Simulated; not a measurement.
Program: an electronic-structure code.

input.yaml

```yaml
crystal:
  periodic: [false, false, false]
  atoms:
    - { symbol: C, position_ang: [-0.117638, -1.959467, 0.921905] }
    - { symbol: C, position_ang: [0.269978, -0.724756, 0.646636] }
    - { symbol: O, position_ang: [1.423579, 0.104578, 0.622172] }
    - { symbol: C, position_ang: [0.114158, 0.677295, 0.229889] }
    - { symbol: C, position_ang: [-0.074951, 1.152453, -1.216783] }
    - { symbol: Cl, position_ang: [-0.605056, 1.861241, 1.43236] }
    - { symbol: H, position_ang: [0.591109, -2.71731, 1.264328] }
    - { symbol: H, position_ang: [-1.166166, -2.246299, 0.816665] }
    - { symbol: H, position_ang: [-1.147705, 1.217114, -1.443898] }
    - { symbol: H, position_ang: [0.379819, 2.143077, -1.351928] }
    - { symbol: H, position_ang: [0.398473, 0.434974, -1.900747] }
basis:
  gaussian: { orbitals: STO-3G }
hamiltonian:
  xc: pbe0
  dispersion: d4
md:
  timestep: 0.5
  n_steps: 25
  ensemble: nvt_nose_hoover
  temperature: 1000.0
  initial_velocities: maxwell_boltzmann
  seed: 720941
  nose_hoover: { tau: 100.0, chain_length: 3 }
  dt: 0.5
scf:
  lower_state_search: "off"
```

Launched with:

```bash
$ dft run input.yaml --threads 1 --pin off --max-ram 2048MiB --backend cpu --events-out ev --progress --plain --runs-dir out
```

Question: What happens when this is run?

Answer: The program refused the input.

```
Error: YAML parse error: error: line 28 column 3: unknown field `dt`, expected one of timestep, n_steps, ensemble, temperature, temperature_schedule, friction, pressure, stress_2d, fix_cell, beads, quantum_up_to, nose_hoover, initial_velocities, initial_site_velocities, seed, constraints, density_extrapolation, masses
  --> <input>:28:3
   |
26 |   seed: 720941
27 |   nose_hoover: { tau: 100.0, chain_length: 3 }
28 |   dt: 0.5
   |   ^ unknown field `dt`, expected one of timestep, n_steps, ensemble, temperature, temperature_schedule, friction, pressure, stress_2d, fix_cell, beads, quantum_up_to, nose_hoover, initial_velocities, initial_site_velocities, seed, constraints, density_extrapolation, masses
29 | scf:
30 |   lower_state_search: "off"
```

Run time: the PBE0-D4/STO-3G dynamics run behind this (11 atoms in its input) lasted 0.02 s of wall time on one thread of Arm Neoverse V1. The host was shared, so the time is rough. The program was a development build.
